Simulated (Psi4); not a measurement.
# BH5S (SMILES [BH3-][SH2+]): a chain of runs

Aim: a structure relaxation (PBE/def2-SVP), then vibrational wavenumbers, then the energy (MP2/def2-TZVPP), then the excited states (TDA-PBE/def2-SVP) of BH5S. 

The calculation is run with Psi4 1.11.

### Step 1. Starting point

The species is BH5S (7 atoms), meant as a singlet with charge 0. SMILES: `[BH3-][SH2+]`. Geometry: relaxed at PBE0-D4/def2-TZVP. The run starts from this shape.

Bond lengths: B1–S2 1.975 Å, B1–H3 1.207 Å, B1–H4 1.203 Å, B1–H5 1.207 Å, S2–H6 1.346 Å, S2–H7 1.346 Å. Angles: B1–S2–H6 103.7°, B1–S2–H7 103.7°, S2–B1–H3 100.3°, S2–B1–H4 107.0°, S2–B1–H5 100.3°, H6–S2–H7 92.5°, H3–B1–H4 116.2°, H3–B1–H5 113.7°, H4–B1–H5 116.2°.

### Step 2. A structure relaxation at PBE/def2-SVP (density fitting) (run 1)

Input file bh5s.xyz:

```xyz
7
BH5S
B     -0.525600    -0.461500    -0.504300
S      0.568600     0.977600     0.290900
H     -1.623200     0.036400    -0.431500
H     -0.344400    -1.447600     0.159700
H     -0.075400    -0.482100    -1.624500
H      0.286000     0.903800     1.604900
H      1.775400     0.405500     0.458900
```

Input file calc.py:

```python
import psi4

psi4.set_memory('1600 MB')
psi4.set_num_threads(1)
psi4.set_output_file('run.log', False)

with open('bh5s.xyz') as f:
    atoms = ''.join(f.readlines()[2:])
m = psi4.geometry('0 1\n' + atoms + '')

options = {'basis': 'def2-SVP', 'geom_maxiter': 60}
psi4.set_options(options)

e = psi4.optimize("pbe", molecule=m)
print(f'total energy {e:.8f} hartree = {e * 27.211386:.5f} eV')
print(m.to_string(dtype='xyz', units='Angstrom'))
for k, v in sorted(psi4.core.scalar_variables().items()):
    print(f'{k:45s} {v:18.10f}')
```

Launch:

```console
$ python calc.py
```

run.log:

```text
-----------------------------------------

    			 OPTKING 3.0: for geometry optimizations

    			        with contributions from

    			-----------------------------------------

		 -- Optimization Parameters --
	GEOM_MAXITER                   =              60
	ALG_GEOM_MAXITER               =              50
	PRINT                          =               1
	OPT_TYPE                       =             MIN
	STEP_TYPE                      =             RFO
	PROGRAM                        =            PSI4
	STEEPEST_DESCENT_TYPE          =         OVERLAP
	CONJUGATE_GRADIENT_TYPE        =        FLETCHER
	OPT_COORDINATES                =        INTERNAL
	RFO_FOLLOW_ROOT                =           False
	RFO_ROOT                       =               0
	ACCEPT_SYMMETRY_BREAKING       =           False
	DYNAMIC_LVL                    =               0
	DYNAMIC_LVL_MAX                =               0
	IRC_STEP_SIZE                  =             0.2
	IRC_DIRECTION                  =         FORWARD
	IRC_POINTS                     =              20
	IRC_MODE                       =          NORMAL
	IRC_CONVERGENCE                =            -0.7
	INTRAFRAG_STEP_LIMIT           =             0.5
	INTRAFRAG_STEP_LIMIT_MIN       =           0.001
	INTRAFRAG_STEP_LIMIT_MAX       =             1.0
	INTERFRAG_STEP_LIMIT           =             0.5
	INTERFRAG_STEP_LIMIT_MIN       =           0.001
	INTERFRAG_STEP_LIMIT_MAX       =             1.0
	ENSURE_BT_CONVERGENCE          =           False
	SIMPLE_STEP_SCALING            =           False
	CONSECUTIVE_BACKSTEPS          =               0
	RFO_NORMALIZATION_MAX          =             100
	RSRFO_ALPHA_MAX                =     100000000.0
	PRINT_TRAJECTORY_XYZ_FILE      =           False
	WRITE_TRAJECTORY               =           False
	FROZEN_DISTANCE                =
	FROZEN_BEND                    =
gradient() will perform analytic gradient computation.

   => Loading Basis Set <=

    Name: DEF2-SVP
    Role: ORBITAL
    Keyword: BASIS

         ---------------------------------------------------------
                                   SCF
                              RKS Reference
                        1 Threads,   1525 MiB Core
         ---------------------------------------------------------

  ==> Geometry <==

    Molecular point group: c1
    Full point group: C1

    Geometry (in Angstrom), charge = 0, multiplicity = 1:

       Center              X                  Y                   Z               Mass
    ------------   -----------------  -----------------  -----------------  -----------------
         B           -0.784059872657    -0.994325181625    -0.585879603839    11.009305360000
         S            0.310140127343     0.444774818375     0.209320396161    31.972071174400
         H           -1.881659872657    -0.496425181625    -0.513079603839     1.007825032230
         H           -0.602859872657    -1.980425181625     0.078120396161     1.007825032230
         H           -0.333859872657    -1.014925181625    -1.706079603839     1.007825032230
         H            0.027540127343     0.370974818375     1.523320396161     1.007825032230
         H            1.516940127343    -0.127325181625     0.377320396161     1.007825032230

  Running in c1 symmetry.

  Rotational constants: A =      2.24717  B =      0.36874  C =      0.36533 [cm^-1]
  Rotational constants: A =  67368.48668  B =  11054.67739  C =  10952.24697 [MHz]
  Nuclear repulsion =   54.745215361580158

  Charge       = 0
  Multiplicity = 1
  Electrons    = 26
  Nalpha       = 13
  Nbeta        = 13

  ==> Algorithm <==

  SCF Algorithm Type is DF.
  DIIS enabled.
  MOM disabled.
  Fractional occupation disabled.
  Guess Type is SAD.
  Energy threshold   = 1.00e-08
  Density threshold  = 1.00e-08
  Integral threshold = 1.00e-12

  ==> Primary Basis <==

  Basis Set: DEF2-SVP
    Blend: DEF2-SVP
    Number of shells: 29
    Number of basis functions: 57
    Number of Cartesian functions: 59
    Spherical Harmonics?: true
    Max angular momentum: 2

  ==> DFT Potential <==

   => LibXC <=

    Version 7.1.2

   => Composite Functional: PBE <=

    PBE GGA Exchange-Correlation Functional

    Deriv               =              1
    GGA                 =           TRUE
    Meta                =          FALSE

    Exchange Hybrid     =          FALSE
    MP2 Hybrid          =          FALSE

   => Exchange Functionals <=

    1.0000     XC_GGA_X_PBE

   => Correlation Functionals <=

    1.0000     XC_GGA_C_PBE

   => LibXC Density Thresholds  <==

    XC_GGA_C_PBE:  1.00E-12
    XC_GGA_X_PBE:  1.00E-15

   => Molecular Quadrature <=

    Radial Scheme          =       TREUTLER
    Pruning Scheme         =           NONE
    Nuclear Scheme         =       TREUTLER

    Blocking Scheme        =         OCTREE
    BS radius alpha        =              1
    Pruning alpha          =              1
    Radial Points          =             75
    Spherical Points       =            302
    Total Points           =         151690
    Total Blocks           =           1199
    Max Points             =            256
    Max Functions          =             57
    Weights Tolerance      =       1.00E-15

   => Loading Basis Set <=

    Name: (DEF2-SVP AUX)
    Role: JKFIT
    Keyword: DF_BASIS_SCF

  ==> Integral Setup <==

  DFHelper Memory: AOs need 0.008 GiB; user supplied 0.894 GiB.
  SCF_SUBTYPE=INCORE selected. In-core MEM_DF algorithm will be used.
  Using in-core AOs.

  ==> MemDFJK: Density-Fitted J/K Matrices <==

[... 58 lines left out ...]
	                                 ==> Convergence Check <==
[... 1 line left out ...]
	Measures of convergence in internal coordinates in au.
[... 4 lines left out ...]
	   Step    Total Energy     Delta E     Max Force     RMS Force      Max Disp      RMS Disp   ~
[... 1 line left out ...]
	  Convergence Criteria     1.00e-06 *    3.00e-04 *             o    1.20e-03 *             o~
[... 19 lines left out ...]
	Current energy:      -425.6392548092
[... 33 lines left out ...]
	                                 ==> Convergence Check <==
[... 1 line left out ...]
	Measures of convergence in internal coordinates in au.
[... 4 lines left out ...]
	   Step    Total Energy     Delta E     Max Force     RMS Force      Max Disp      RMS Disp
[... 1 line left out ...]
	  Convergence Criteria     1.00e-06 *    3.00e-04 *             o    1.20e-03 *             o
[... 19 lines left out ...]
	Current energy:      -425.6392666664
[... 33 lines left out ...]
	                                 ==> Convergence Check <==
[... 1 line left out ...]
	Measures of convergence in internal coordinates in au.
[... 4 lines left out ...]
	   Step    Total Energy     Delta E     Max Force     RMS Force      Max Disp      RMS Disp
[... 1 line left out ...]
	  Convergence Criteria     1.00e-06 *    3.00e-04 *             o    1.20e-03 *             o
[... 19 lines left out ...]
	Current energy:      -425.6392692919
[... 33 lines left out ...]
	                                 ==> Convergence Check <==
[... 1 line left out ...]
	Measures of convergence in internal coordinates in au.
[... 4 lines left out ...]
	   Step    Total Energy     Delta E     Max Force     RMS Force      Max Disp      RMS Disp
[... 1 line left out ...]
	  Convergence Criteria     1.00e-06 *    3.00e-04 *             o    1.20e-03 *             o
[... 4 lines left out ...]
	                      ===> Final Convergence Report <===
[... 20 lines left out ...]
	Measures of convergence in internal coordinates in au. (Any backward steps not shown.)
[... 3 lines left out ...]
	 Step         Total Energy             Delta E       MAX Force       RMS Force        MAX Disp        RMS Disp   ~
[... 12 lines left out ...]
  ==> Geometry <==

    Molecular point group: c1
    Full point group: C1

    Geometry (in Angstrom), charge = 0, multiplicity = 1:

       Center              X                  Y                   Z               Mass
    ------------   -----------------  -----------------  -----------------  -----------------
         B           -0.787999233965    -1.005173004018    -0.586337934259    11.009305360000
         S            0.311057671544     0.448913117202     0.208784283347    31.972071174400
         H           -1.900720226763    -0.493835510202    -0.515338442311     1.007825032230
         H           -0.611298889029    -2.013077249934     0.081287600331     1.007825032230
         H           -0.330820279423    -1.019474681374    -1.724499188515     1.007825032230
         H            0.040358208998     0.384081526288     1.548383523345     1.007825032230
         H            1.542506703374    -0.118602961161     0.391782762136     1.007825032230

  Nuclear repulsion =   54.136522996342443

  ==> Basis Set <==

  Basis Set: DEF2-SVP
    Blend: DEF2-SVP
    Number of shells: 29
    Number of basis functions: 57
    Number of Cartesian functions: 59
    Spherical Harmonics?: true
    Max angular momentum: 2

  ==> DFJKGrad: Density-Fitted SCF Gradients <==

    Gradient:                    1
    J tasked:                  Yes
    K tasked:                   No
    wK tasked:                  No
    Integrals threads:           1
    Memory [MiB]:             1144
    Schwarz Cutoff:          1E-12
    Fitting Condition:       1E-10

   => Auxiliary Basis Set <=

  Basis Set: (DEF2-SVP AUX)
    Blend: DEF2-UNIVERSAL-JKFIT
    Number of shells: 93
    Number of basis functions: 293
    Number of Cartesian functions: 344
    Spherical Harmonics?: true
    Max angular momentum: 4

  ==> DFT Potential <==

   => LibXC <=

    Version 7.1.2

   => Composite Functional: PBE <=

    PBE GGA Exchange-Correlation Functional

    Deriv               =              1
    GGA                 =           TRUE
    Meta                =          FALSE

    Exchange Hybrid     =          FALSE
    MP2 Hybrid          =          FALSE

   => Exchange Functionals <=

    1.0000     XC_GGA_X_PBE

   => Correlation Functionals <=

    1.0000     XC_GGA_C_PBE

   => LibXC Density Thresholds  <==

    XC_GGA_C_PBE:  1.00E-12
    XC_GGA_X_PBE:  1.00E-15

   => Molecular Quadrature <=

    Radial Scheme          =       TREUTLER
    Pruning Scheme         =           NONE
    Nuclear Scheme         =       TREUTLER

    Blocking Scheme        =         OCTREE
    BS radius alpha        =              1
    Pruning alpha          =              1
    Radial Points          =             75
    Spherical Points       =            302
    Total Points           =         151773
    Total Blocks           =           1204
    Max Points             =            256
    Max Functions          =             57
    Weights Tolerance      =       1.00E-15

  -Total Gradient:
     Atom            X                  Y                   Z
    ------   -----------------  -----------------  -----------------
       1        0.000052200329     0.000150096871    -0.000004212025
       2        0.000001519950     0.000042490750    -0.000014940950
       3       -0.000045738026    -0.000022887808     0.000035223197
       4        0.000000497876    -0.000053104257     0.000025732412
       5        0.000027702354    -0.000049549470    -0.000023195870
       6       -0.000003569583    -0.000041239742    -0.000024086790
       7       -0.000035402504    -0.000028501769     0.000003045307

	total time  =          1 seconds =       0.02 minutes

    			-----------------------------------------

    			 OPTKING 3.0: for geometry optimizations

    			        with contributions from

    			-----------------------------------------

	                            ===> Fragment 1 <==

	 Z (Atomic Numbers)          Masses                          Geom
	       5.000000            11.009305         -1.48910274 -1.89950169 -1.10801811
	      16.000000            31.972071          0.58781381  0.84832285  0.39454511
	       1.000000             1.007825         -3.59184067 -0.93321387 -0.97384852
	       1.000000             1.007825         -1.15518748 -3.80416467  0.15361130
	       1.000000             1.007825         -0.62515972 -1.92652794 -3.25883117
	       1.000000             1.007825          0.07626596  0.72580889  2.92602080
	       1.000000             1.007825          2.91491522 -0.22412711  0.74036212

	 - Coordinate -           - BOHR/RAD -       - ANG/DEG -
	 R(1,2)           =         3.757901           1.988595
	 R(1,3)           =         2.318021           1.226644
	 R(1,4)           =         2.308885           1.221809
[... 17 lines of this table left out ...]
	 D(5,1,2,7)       =        -1.295732         -74.240000

	        --- Internal Coordinate Step in ANG or DEG, aJ/ANG or AJ/DEG ---
	-------------------------------------------------------------------------------
	           Coordinate      Previous         Force          Change          New
	           ----------      --------        ------          ------        ------
	               R(1,2)       1.98860        0.00044        0.00039       1.98899
	               R(1,3)       1.22664       -0.00028       -0.00006       1.22659
	               R(1,4)       1.22181       -0.00048       -0.00017       1.22164
[... 17 lines of this table left out ...]
	           D(5,1,2,7)     -74.24000       -0.00000       -0.00338     -74.24338
	-------------------------------------------------------------------------------

	                                 ==> Convergence Check <==

	Measures of convergence in internal coordinates in au.

	Criteria marked as inactive (o), active & met (*), and active & unmet ( ).

	----------------------------------------------------------------------------------------------
	   Step    Total Energy     Delta E     Max Force     RMS Force      Max Disp      RMS Disp
	----------------------------------------------------------------------------------------------
	  Convergence Criteria     1.00e-06 *    3.00e-04 *             o    1.20e-03 *             o
	----------------------------------------------------------------------------------------------
	     4    -425.63926929   -2.63e-06      9.30e-05 *    4.24e-05 o    1.15e-03 *    6.23e-04 o  ~
	----------------------------------------------------------------------------------------------

Next Geometry in Ang
	Fragment 1 (Ang)

	    B  -0.7883320788  -1.0060004285  -0.5863844888
	    S   0.3109597859   0.4483361024   0.2089330231
	    H  -1.9005148023  -0.4936063940  -0.5155673827
	    H  -0.6120295814  -2.0140790486   0.0807703453
	    H  -0.3309060618  -1.0190857813  -1.7244046718
	    H   0.0408145541   0.3850306434   1.5487545082
	    H   1.5430921390  -0.1177638565   0.3919612709

    Final optimized geometry and variables:
    Molecular point group: c1
    Full point group: C1

    Geometry (in Angstrom), charge = 0, multiplicity = 1:

    B           -0.787999233965    -1.005173004018    -0.586337934259
    S            0.311057671544     0.448913117202     0.208784283347
    H           -1.900720226763    -0.493835510202    -0.515338442311
    H           -0.611298889029    -2.013077249934     0.081287600331
    H           -0.330820279423    -1.019474681374    -1.724499188515
    H            0.040358208998     0.384081526288     1.548383523345
    H            1.542506703374    -0.118602961161     0.391782762136
```

On the terminal:

```text
Optimizer: Optimization complete!
total energy -425.63926929 hartree = -11582.23445 eV
7
0 1 BH5S
B                    -0.787999233965    -1.005173004018    -0.586337934259
S                     0.311057671544     0.448913117202     0.208784283347
H                    -1.900720226763    -0.493835510202    -0.515338442311
H                    -0.611298889029    -2.013077249934     0.081287600331
H                    -0.330820279423    -1.019474681374    -1.724499188515
H                     0.040358208998     0.384081526288     1.548383523345
H                     1.542506703374    -0.118602961161     0.391782762136

CURRENT ENERGY                                   -425.6392692919
CURRENT REFERENCE ENERGY                         -425.6392692919
DD SOLVATION ENERGY                                 0.0000000000
DFT FUNCTIONAL TOTAL ENERGY                      -425.6392692919
DFT TOTAL ENERGY                                 -425.6392692919
DFT VV10 ENERGY                                     0.0000000000
DFT XC ENERGY                                     -31.2944004739
GRID ELECTRONS ALPHA                               13.0000023433
GRID ELECTRONS BETA                                13.0000023433
GRID ELECTRONS TOTAL                               26.0000046865
NUCLEAR REPULSION ENERGY                           54.1365229963
ONE-ELECTRON ENERGY                              -692.4312676300
OPTIMIZATION ITERATIONS                             4.0000000000
PCM POLARIZATION ENERGY                             0.0000000000
PE ENERGY                                           0.0000000000
SCF ITERATION ENERGY                             -425.6392692919
SCF ITERATIONS                                      7.0000000000
SCF TOTAL ENERGY                                 -425.6392692919
TWO-ELECTRON ENERGY                               243.9498758157
XC GRID RADIAL POINTS                              75.0000000000
XC GRID SPHERICAL POINTS                          302.0000000000
XC GRID TOTAL POINTS                           151773.0000000000
```

Run time: 16 s. Hardware: 1 thread of Intel Xeon Platinum 8488C (Sapphire Rapids), shared host; peak memory 0.48 GiB.

Step by step:

```csv
step,energy from the first frame kept (eV),largest force (eV/Å)
0,0.0000,0.7635
1,-0.0257,0.0492
2,-0.0260,0.0302
3,-0.0261,0.0082
```

After the run. Bond lengths: B1–S2 1.989 Å, B1–H3 1.227 Å, B1–H4 1.222 Å, B1–H5 1.227 Å, S2–H6 1.368 Å, S2–H7 1.368 Å. Angles: B1–S2–H6 104.3°, B1–S2–H7 104.3°, S2–B1–H3 100.0°, S2–B1–H4 107.7°, S2–B1–H5 100.0°, H6–S2–H7 91.6°, H3–B1–H4 116.3°, H3–B1–H5 113.4°, H4–B1–H5 116.3°.

### Step 3. Vibrational wavenumbers at PBE/def2-SVP (density fitting) (run 2)

Input file input.in:

```
memory 1600 MB

molecule geom {
  0 1
  B     -0.529539    -0.472348    -0.504758
  S      0.569518     0.981738     0.290364
  H     -1.642260     0.038990    -0.433759
  H     -0.352839    -1.480252     0.162867
  H     -0.072360    -0.486649    -1.642920
  H      0.298818     0.916907     1.629963
  H      1.800967     0.414222     0.473362
}

set t 298.15
set rotational_symmetry_number 1

energy_value, wavefunction = frequency("pbe/def2-SVP", return_wfn=True)
```

Launch:

```console
$ psi4 input.in input.out -n 1
```

input.out, cut to the lines that bear on the results:

```text
[...]
  Running in c1 symmetry.
[...]
  Nuclear repulsion =   54.136525378336763
[...]
  Multiplicity = 1
[...]
  Nalpha       = 13
  Nbeta        = 13
[...]
    Number of basis functions: 57
[...]
   @DF-RKS iter   1:  -425.40729268130195   -7.29757e-02   9.43129e-03 DIIS/ADIIS
[...]
   @DF-RKS iter  11:  -425.63926778058226   -1.02318e-12   9.90303e-09 DIIS
[...]
  @DF-RKS Final Energy:  -425.63926778058226
   => Energetics <=
    Nuclear Repulsion Energy =             54.1287097861512621
    One-Electron Energy =                -692.4163083251671651
    Two-Electron Energy =                 243.9422762745825821
    DFT Exchange-Correlation Energy =     -31.2939455161489093
    Empirical Dispersion Energy =           0.0000000000000000
    VV10 Nonlocal Energy =                  0.0000000000000000
    Total Energy =                       -425.6392677805822586
[...]
  -Total Gradient:
     Atom            X                  Y                   Z
    ------   -----------------  -----------------  -----------------
       1        0.000082176612     0.000129494801    -0.000037548697
       2        0.000305125502     0.000021345968    -0.000713107627
       3       -0.000042021608    -0.000009110674     0.000041483658
       4       -0.000002246696    -0.000049963691     0.000031067135
       5        0.000013722804    -0.000060204049    -0.000020453627
       6       -0.000236212447    -0.000045722990     0.000791452315
       7       -0.000123125055     0.000011348260    -0.000095548866
[...]
  ==> Harmonic Vibrational Analysis <==
[...]
  Freq [cm^-1]                 251.9579            416.1845            461.2987
[...]
  IR activ [km/mol]             9.8985              0.8025              1.3312
[...]
  Freq [cm^-1]                 548.4296            839.6841            910.2616
[...]
  IR activ [km/mol]             0.8466              3.4265              1.4517
[...]
  Freq [cm^-1]                1046.5645           1084.6692           1092.2126
[...]
  IR activ [km/mol]            93.5718             14.3153              0.2522
[...]
  Freq [cm^-1]                1152.8533           2407.9046           2497.4693
[...]
  IR activ [km/mol]             4.3845             36.7923             99.3540
[...]
  Freq [cm^-1]                2528.0127           2562.1921           2581.9621
[...]
  IR activ [km/mol]            127.0677            13.8017              4.8676
[...]
```

The script printed:

```text
Warning: used thermodynamics relations inappropriate for low-frequency modes: ['251.9579' '416.1845' '461.2987' '548.4296']
```

It took 2.6 min on 1 thread of Intel Xeon Platinum 8488C (Sapphire Rapids), shared host; peak memory 0.47 GiB.

(Continued in part 2 of 2.)
